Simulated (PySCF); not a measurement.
Atom-mapped SMILES (the numbers label the heavy atoms): `[CH3:1][C:2]([CH3:3])([F:4])[Cl:5]`. Hydrogens are named by the atom that carries them.

GIAO PBE0/pcSseg-1 shifts (PySCF 2.14, gas phase, non-relativistic, equivalent atoms averaged), each against references optimised in the same way as the molecule (TMS, CFCl3, HCl).

On the GFN2-xTB geometry: C2 120.6, C1/C3 34.7, F4 -114.5, Cl5 319, H(C1)/H(C3) 1.88 ppm.

Problem. What changes on the PBE0-D3(BJ)/def2-SVP geometry?

Solution. 
```
      atoms  δ (ppm)  change
         C2    117.2    -3.4
      C1/C3     33.8    -0.9
         F4   -109.4    +5.1
        Cl5      319      +0
H(C1)/H(C3)     1.77   -0.11
```

Unscaled 19F shifts against computed CFCl3 carry errors that often reach 10 to 50 ppm.

Bonds between heavy atoms that differ most (equivalent bonds averaged): C2–F4 1.373 → 1.364 Å, C2–Cl5 1.803 → 1.811 Å, C1–C2 1.516 → 1.509 Å. Mean change of bonds to hydrogen: C–H +0.012 Å.

Cost: of two timed runs behind this (PBE0/pcSseg-1 NMR shielding; inputs of 11 atoms), the shorter took 6.5 s of wall time and the longer 9.3 s, on one thread (processor not recorded).
